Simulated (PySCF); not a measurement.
Species: C3H7NO2.
Numbering: `[CH3:1][CH2:2][CH2:3][N+:4](=[O:5])[O-:6]` (hydrogens: H7, H8, H9 on C1; H10, H11 on C2; H12, H13 on C3)

Torsions of this conformer, `[CH3:1][CH2:2][CH2:3][N+:4](=[O:5])[O-:6]`: C1–C2–C3–N4 64°, C2–C3–N4–O5 34°.

The closed-shell ground state was solved at several levels (PySCF, density fitting, gas phase, non-relativistic). Geometry: PBE0-D3(BJ)/def2-SVP, one conformer, isolated molecule.

```json
{"level": "LDA/pcSseg-1", "basis functions": "137", "HOMO (eV)": "-6.91", "LUMO (eV)": "-3.02", "gap (eV)": "3.89", "dipole (D)": "3.53"}
{"level": "OPBE/pcSseg-1", "basis functions": "137", "HOMO (eV)": "-6.63", "LUMO (eV)": "-2.61", "gap (eV)": "4.02", "dipole (D)": "3.40"}
{"level": "PBE/pcSseg-1", "basis functions": "137", "HOMO (eV)": "-6.69", "LUMO (eV)": "-2.73", "gap (eV)": "3.96", "dipole (D)": "3.42"}
{"level": "BP86/pcSseg-1", "basis functions": "137", "HOMO (eV)": "-6.83", "LUMO (eV)": "-2.86", "gap (eV)": "3.97", "dipole (D)": "3.47"}
{"level": "HF/pcSseg-1", "basis functions": "137", "HOMO (eV)": "-12.35", "LUMO (eV)": "2.62", "gap (eV)": "14.97", "dipole (D)": "4.31"}
```

(1) What might BLYP/pcSseg-1 (137 basis functions) give for the same quantities?

(2) Over all these levels, which gives the widest orbital gap and which the narrowest?

(3) How far do the dipole and the HOMO energy spread over the levels?

Answers

(1) HOMO -6.59 eV, LUMO -2.64 eV, gap 3.95 eV, dipole 3.42 D.

(2) HF/pcSseg-1 (Hartree–Fock, all exact exchange) has the widest, 14.97 eV, and LDA/pcSseg-1 (LDA) the narrowest, 3.89 eV. From the narrowest to the widest the HOMO moves by -5.44 eV and the LUMO by +5.64 eV.

(3) The dipole runs from 3.40 to 4.31 D (mean 3.59 D) and the HOMO from -12.35 to -6.59 eV.

Wall times with 13 atoms in the input: HF/pcSseg-1 NMR shielding, 7.7 s; LDA/pcSseg-1 NMR shielding, 24 s; OPBE/pcSseg-1 NMR shielding, 27 s; BP86/pcSseg-1 NMR shielding, 27 s; BLYP/pcSseg-1 NMR shielding, 28 s; PBE/pcSseg-1 NMR shielding, 29 s. They ran on one thread of AMD EPYC 7R43. This isn't a like-for-like benchmark. The hosts were shared, so the times are rough.
